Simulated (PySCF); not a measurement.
# O3 (ozone): levels of theory compared

Aim: a comparison of 6 runs (B2PLYP/STO-6G, M06-2X/STO-6G, PBE0/STO-6G, UPBE0/STO-6G, wB97X-V/STO-6G, CCSD(T)/STO-6G) of O3 (ozone). The job is set up through a Python script.

Program for the calculation: PySCF 2.14.0.

### 1 Starting point

O3: 3 atoms, total charge 0, spin state singlet. SMILES: `O=[O+][O-]`. The O2–O3 distance was set to 1.857 Å, away from the relaxed value. At this shape the atoms don't form one bonded unit as the SMILES string has it.

Bond lengths: O1–O2 1.238 Å. A long bond or contact: O2–O3 1.857 Å.

### 2 A single-point energy at B2PLYP/STO-6G (run 1)

The input, input.py:

```python
from pyscf import gto, dft, mp

molecule = gto.Mole()
molecule.atom = '''
O      1.973148    -2.119205     0.859540
O     -0.063221    -1.706678    -0.215525
O     -1.171252     1.612881    -0.472621
'''
molecule.max_memory = 1860
molecule.unit = 'bohr'
molecule.basis = 'sto-6g'
molecule.charge = 0
molecule.verbose = 3
molecule.build()

myscf = dft.RKS(molecule, xc='0.53*HF + 0.47*B88, 0.73*LYP')
myscf.conv_tol = 1e-10
myscf.grids.level = 5
myscf.kernel()
if not myscf.converged:
    myscf = myscf.newton().run(myscf.mo_coeff, myscf.mo_occ)

pt = mp.MP2(myscf, frozen=3).run()
e_tot = myscf.e_tot + 0.27 * pt.e_corr
print('PT2 part  %.8f' % (0.27 * pt.e_corr))
print('E(%s) = %.9f' % ('B2PLYP', e_tot))
```

Command:

```bash
$ OMP_NUM_THREADS=1 python input.py
```

The log of the run:

```text
converged SCF energy = -224.027042910277
E(RMP2) = -224.279991430072  E_corr = -0.252948519795263
E(SCS-RMP2) = -224.284837837621  E_corr = -0.257794927343984
PT2 part  -0.06829610
E(B2PLYP) = -224.095339011
```

It took 6.6 s on 1 thread of Arm Neoverse V1, shared host; peak memory 0.18 GiB.

### 3 The energy at M06-2X/STO-6G (run 2)

The input, run.py:

```python
from pyscf import gto, dft

mol = gto.M(
    atom='''
O      1.973148    -2.119205     0.859540
O     -0.063221    -1.706678    -0.215525
O     -1.171252     1.612881    -0.472621
''',
    max_memory=1860,
    charge=0,
    basis='sto-6g',
    unit='bohr',
    verbose=3,
)

calc0 = dft.RKS(mol)
calc0.xc = 'm06-2x'
calc0.grids.level = 5
calc0.conv_tol = 1e-10
calc0.kernel()
if not calc0.converged:
    calc0 = calc0.newton().run(calc0.mo_coeff, calc0.mo_occ)

energy = calc0.e_tot
print('E = %.10f Eh' % energy)
```

Command:

```bash
$ OMP_NUM_THREADS=1 python run.py
```

The log of the run:

```text
converged SCF energy = -224.280419012708
E = -224.2804190127 Eh
```

Wall time 8.4 s (1 thread of Arm Neoverse V1, shared host); peak memory 0.18 GiB.

Run 3 isn't shown in full; the table further down has it.

### 4 The energy at UPBE0/STO-6G (run 4)

The input, calc.py:

```python
from pyscf import gto, dft

mol = gto.M(
    atom='''
O        1.044145      -1.121435       0.454849
O       -0.033455      -0.903135      -0.114051
O       -0.619800       0.853500      -0.250100
''',
    verbose=3,
    basis='sto-6g',
    max_memory=1860,
    charge=0,
    spin=0,
)

mf = dft.UKS(mol, xc='pbe0')
mf.conv_tol = 1e-10
mf.grids.level = 5
mf.kernel()
if not mf.converged:
    mf = mf.newton().run(mf.mo_coeff, mf.mo_occ)
for _ in range(3):
    mo, _, stable, _ = mf.stability(return_status=True)
    if stable:
        break
    mf.kernel(mf.make_rdm1(mo, mf.mo_occ))

e_tot = mf.e_tot
print('E(%s) = %.9f' % ('PBE0', e_tot))
```

Command:

```bash
$ OMP_NUM_THREADS=1 python calc.py
```

The log of the run:

```text
SCF not converged.
SCF energy = -222.295348617769 after 50 cycles  <S^2> = 0.15475738  2S+1 = 1.2724109
converged SCF energy = -224.284436631664  <S^2> = 1.6463791  2S+1 = 2.7541816
<class 'pyscf.soscf.newton_ah.SecondOrderUKS'> wavefunction is stable in the internal stability analysis
E(PBE0) = -224.284436632
```

Wall time 34 s (1 thread of Arm Neoverse V1, shared host); peak memory 0.34 GiB.

Run 5 isn't shown in full; the table further down has it.

### 5 A single-point energy at CCSD(T)/STO-6G (run 6)

The input, calc.py:

```python
from pyscf import gto, scf, cc

system = gto.M(
    atom=[
    ('O', (1.044145, -1.121435, 0.454849)),
    ('O', (-0.033455, -0.903135, -0.114051)),
    ('O', (-0.619800, 0.853500, -0.250100)),
],
    basis='sto-6g',
    max_memory=1860,
    verbose=3,
)

calc0 = scf.RHF(system)
calc0.conv_tol = 1e-10
calc0.kernel()
if not calc0.converged:
    calc0 = calc0.newton().run(calc0.mo_coeff, calc0.mo_occ)

mycc = cc.CCSD(calc0, frozen=3)
mycc.kernel()
e_t = mycc.ccsd_t()
etot = mycc.e_tot + e_t
print('E = %.10f Eh' % etot)
```

Command:

```bash
$ OMP_NUM_THREADS=1 python calc.py
```

The log of the run:

```text
converged SCF energy = -223.362962079587
E(CCSD) = -223.5471778913351  E_corr = -0.1842158117483294
CCSD(T) correction = -0.00521299398217718
E = -223.5523908853 Eh
```

It took 1.1 s on 1 thread of Arm Neoverse V1, shared host; peak memory 0.1 GiB.

### 6 All runs side by side

```tsv
run	level	frozen core orbitals	follow instability	nlc grid	energy (Eh)	dipole moment (D) of the reference	HOMO energy (eV)	LUMO energy (eV)	wall time
1	B2PLYP/STO-6G	3	–	–	-224.095339	1.14	-5.85	-0.48	6.6 s
2	M06-2X/STO-6G	–	–	–	-224.280419	0.99	-5.69	-0.84	8.4 s
3	PBE0/STO-6G	–	–	–	-224.183211	0.58	-4.45	-1.99	6.3 s
4	UPBE0/STO-6G	–	yes	–	-224.284437	0.29	-4.01	0.50	34 s
5	wB97X-V/STO-6G	–	–	1	-224.321837	0.79	-6.46	0.42	40 s
6	CCSD(T)/STO-6G	3	–	–	-223.552391	1.14	-9.84	3.16	1.1 s
```

### 7 Outcome

| quantity | value |
| --- | --- |
| run 6: total energy | -223.55239 Eh |
| run 6: dipole moment (Hartree–Fock density) | 1.14 D |
| run 6: HOMO energy (Hartree–Fock orbitals) | -9.84 eV |
| run 6: LUMO energy (Hartree–Fock orbitals) | 3.16 eV |
| run 6: HOMO–LUMO gap (Hartree–Fock orbitals) | 13.00 eV |
| run 6: correlation energy (3 core orbitals frozen) | -189.4 mEh |
| run 6: (T) correction | -5.21 mEh |
| run 6: T1 diagnostic | 0.023 |

Among the runs that give it from their own density at one geometry, the dipole moment runs from 0.29 D (UPBE0/STO-6G) to 1.14 D (B2PLYP/STO-6G). A double hybrid's value is that of its SCF part. Among the like runs compared (one geometry, species and surroundings), the HOMO–LUMO gap runs from 2.46 eV (PBE0/STO-6G) to 6.88 eV (wB97X-V/STO-6G). Totals of different functionals can't be ranked against each other. In run 6 the T1 diagnostic is large, so a single reference may not serve. In runs 1, 2, 3, 4, 5, 6 the basis is minimal, so dipoles, gaps and forces are rough. Spin contamination of the reference: run 4 ⟨S²⟩ = 1.65. Values this far off mean a mixture of spin states, so those rows aren't the state named. All runs together took 97 s, the longest 40 s.
